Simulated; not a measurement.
We consider rock-salt YN, described by PBEsol+SOC (PAW).

Settings: plane-wave cutoff 520 eV, 12×12×12 k mesh, Fermi–Dirac smearing 0.01 eV, PAW data made under PBE.

The cell has the measured lattice: a = b = c = 4.877 Å, α = β = γ = 90.00°.

**Question.** Predict the band gap, smallest direct gap on the k points sampled and direct gap at Γ.

**Answer.** 
- band gap = 0.08 eV (indirect)
- smallest direct gap on the k points sampled = 0.44 eV
- direct gap at Γ = 3.07 eV

Note: cell and atoms aren't relaxed at this level (pressure -2.1 GPa).

Static lattice: no zero-point or thermal effects.

The result took very roughly 10 core-seconds.
